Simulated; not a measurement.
A run for the program: R-B2PLYP/def2-TZVPPD on C2H4 (SMILES C=C). Files ending in .json are basis or fitting sets from the Basis Set Exchange.

Input:
```yaml
crystal:
  periodic: [false, false, false]
  atoms:
    - {symbol: C, position_ang: [0.40942645, 0.55153586, -0.32883006]}
    - {symbol: C, position_ang: [-0.13505697, -0.61369184, -0.01149816]}
    - {symbol: H, position_ang: [1.48203390, 0.70262540, -0.31143485]}
    - {symbol: H, position_ang: [-0.19496967, 1.40264911, -0.61852531]}
    - {symbol: H, position_ang: [-1.20767617, -0.76484229, -0.02834837]}
    - {symbol: H, position_ang: [0.46917994, -1.46471260, 0.27883128]}
basis:
  gaussian:
    orbitals: def2-TZVPPD.json
hamiltonian:
  xc: {name: B2PLYP}
magnetization: {spin_polarized: false}
correlation: {electrons: outside_noble_gas}
scf: {lower_state_search: off}
```

The head of its log:

```
WARN dft: RAYON_NUM_THREADS=1 ignored (pool sized by the plan → 1); use --threads N
Functional definition: B2PLYP
these checks for a lower state are left out or cut short: stability, starts, cluster_reference, orbital_swaps, neighbouring_geometries, increment
integrals: 0.12 GiB planned
807 factors; integrals over basis functions are off by at most 8.1e-4 eV
mean field: 0.44 GiB planned
mean field evaluation 1: about -2131.1138 eV, gradient 3.6e1 eV
mean field evaluation 2: about -2131.1152 eV, gradient 3.6e1 eV
mean field evaluation 4: about -2134.2187 eV, gradient 1.2e0 eV
mean field evaluation 8: about -2134.2228 eV, gradient 1.7e-3 eV
mean field -2134.22283445 eV, -78.4312425380 hartree, gradient 1.2e-6 eV, S^2 0.000000; 0 other end points of the search recorded, 0 dependent functions left out
2 core orbitals not correlated
reference -2134.22295388 eV, -78.4312469269 hartree; 6, 6 occupied and 134, 134 virtual orbitals, 807 factors
```

**Question.** What total energy does the run end on?

**Answer.** -78.5414 hartree.
